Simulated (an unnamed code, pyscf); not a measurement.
H₂N–SiH₂–NH₂ → H₂N–SiH₂–NH₂, a concerted two-bond exchange on the singlet surface: H–N, H–Si broken, H–N, H–Si formed. Single points on ωB97X-D3(BJ)/def2-SVP structures (PySCF, gas phase). Wave-function energies: unnamed code, frozen core, RHF or UHF references. In kJ/mol, from the reactant's lowest minimum found.

```csv
level,barrier,reaction energy
r²SCAN/def2-TZVP,502.40,0.00
ωB97M-D3(BJ)/def2-TZVP,533.23,0.00
CCSD(T)/cc-pV(D+d)Z,521.89,0.00
CCSDT(Q)/cc-pV(D+d)Z,(withheld),0.00
CCSD(T)/cc-pV(T+d)Z,528.78,0.00
CCSD(T)/cc-pV(Q+d)Z,(withheld),0.00
```

Question: Fill in the missing entries.

Answer: 
- CCSDT(Q)/cc-pV(D+d)Z, barrier: 517.95
- CCSD(T)/cc-pV(Q+d)Z, barrier: 531.13

In cc-pV(D+d)Z, going from CCSD(T) to CCSDT(Q) shifts the barrier by -3.94 and the reaction energy by 0.00 kJ/mol. With HF in the quadruple-zeta basis and the correlation energy extrapolated as X⁻³ from X = 3, 4, CCSD(T) gives 531.48 and 0.00; adding the double-zeta shift gives ΔE‡ = 527.54 and ΔE = 0.00 kJ/mol, without core correlation, relativity or geometry relaxation at these levels. The same reactants have a lower exit, to NH₃ + HN=SiH₂ (highest point, the separated products, at +285.93 kJ/mol at ωB97M-D3(BJ), against +533.23 kJ/mol here). This is the saddle that the search found; another between the same sides may lie lower. A restricted solution here is unstable towards spin polarisation, so biradical character is possible and single-reference numbers are less safe; the wave-function energies here use the restricted reference.
